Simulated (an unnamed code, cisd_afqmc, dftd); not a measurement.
Species: OF2, charge 0, singlet. OF2 (SMILES FOF).
B3LYP-D3(BJ)/def2-TZVP minimum from the unnamed code:
```xyz
3

F      0.0392     1.1006    -0.2795
O     -0.0196     0.0082     0.5973
F     -0.0218    -1.1078    -0.2514
```
Charge 0, spin multiplicity 1.

Quantity: enthalpy of formation at 298 K (by atomisation, with harmonic B3LYP-D3(BJ) thermal terms and the atoms' measured values of the G2/97 table; no spin-orbit terms), in kcal/mol. Radicals and triplets start from unrestricted determinants; spin-orbit coupling is neglected. Cores are frozen in correlated methods. Rows without X2C or -DK are non-relativistic. The Monte Carlo rows (phaseless AFQMC, CISD trial, step 0.005/hartree) carry one-sigma bars that omit the constraint's bias. Outlying blocks are dropped, and bars are widened where a walk drifts. Over all cases where full CI ran beside it in this data, AFQMC minus full CI had a median of +0.1 mEh and passed +0.4 mEh in a tenth of the cases. CBS(X,Y): correlation extrapolated as X^-3, Hartree-Fock from the larger set (Q,5: extrapolated as (X+1)exp(-9√X)). A bracket is a step between two methods taken in the basis named. The functionals are non-relativistic, so their misses hold any scalar relativity. Double hybrids freeze cores in their MP2 part. 'core' is core correlation in cc-pwCVTZ, 'X2C' scalar relativity in cc-pVTZ-DK, both at CCSD(T). The restricted determinant of F2O (FOF, singlet) is unstable towards broken spin symmetry in at least one set run.

Measured: 5.9 kcal/mol, 24.7 kJ/mol (Active Thermochemical Tables 1.112 (ions: stationary electron), as tabulated in the package chemicals); atomic spin-orbit terms, which the calculations lack, would raise the computed values.

| level | program | enthalpy of formation at 298 K (kcal/mol) | error against that value |
|---|---|---|---|
| CAM-B3LYP-D4/def2-TZVPD | unnamed code + dftd4 | 4.9 | -1.0 |
| B2PLYP-D3(BJ)/def2-TZVPD | unnamed code + dftd3 | 8.6 | 2.7 |
| B2PLYP-D4/def2-TZVPD | unnamed code + dftd4 | 8.6 | 2.7 |
| CCSD/cc-pV5Z | unnamed code | 21.2 | 15.3 |
| CCSDT(Q)/cc-pVTZ | unnamed code | 13.3 | 7.4 |
| AFQMC/CISD/cc-pVTZ | cisd_afqmc | 13.7 ± 0.3 | 7.8 |
| CCSD(T)/CBS(cc-pVQZ,cc-pV5Z) + [CCSDT(Q) - CCSD(T)]/cc-pVDZ + core + X2C | unnamed code | 4.1 | -1.8 |
| CCSD(T)/CBS(cc-pVQZ,cc-pV5Z) + [AFQMC/CISD - CCSD(T)]/cc-pVTZ + core + X2C | unnamed code + cisd_afqmc | 5.1 ± 0.3 | -0.8 |
| CCSD(T)/CBS(cc-pVQZ,cc-pV5Z) + [CCSDT(Q) - CCSD(T)]/cc-pVTZ + core + X2C | unnamed code | 4.7 | -1.2 |
